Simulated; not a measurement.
Mulliken charges of C2H2OS2, SMILES `S=COC=S` from B3LYP/def2-TZVPP (PBE0-D4/def2-TZVP geometry).

```csv
atom,x (Å),y (Å),z (Å),charge (e)
S1,-1.437,-2.167,0.696,-0.146
C2,-0.846,-0.746,0.275,0.084
O3,0.473,-0.529,0.068,-0.100
C4,0.875,0.713,-0.287,0.084
S5,2.403,1.088,-0.557,-0.146
H6,-1.454,0.150,0.125,0.112
H7,0.048,1.423,-0.366,0.112
```

**Question.** By hand: the dipole of these point charges (1 e Å = 4.8032 D).

**Answer.** Σ q r = (-0.343, 0.384, -0.055) e Å, of length 0.518 e Å = 2.49 D.

**Question.** How does the dipole of the full density compare? (An estimate is asked.)

**Answer.** Computed: (-0.322, 0.360, -0.052) e Å, 2.33 D; the point charges give 1.07 times that, at 0° from its direction.

Point charges leave out the atoms' own dipoles, such as those of lone pairs, and Mulliken's split depends on the basis, so the close match here is no proof of good charges.

B3LYP here is the variant with VWN-RPA as its local correlation; programs differ in this.

Wall times of runs on this molecule (7 atoms): PBE0-D4/def2-TZVPP single point, 3.6 s; PBE0-D4/def2-TZVP relaxation, 29 s; PBE0-D4/def2-TZVP vibrational analysis, 2.4 min. They ran on 2 threads of AMD EPYC 7B13. The hosts were shared, so the times are rough. The program was a development build.
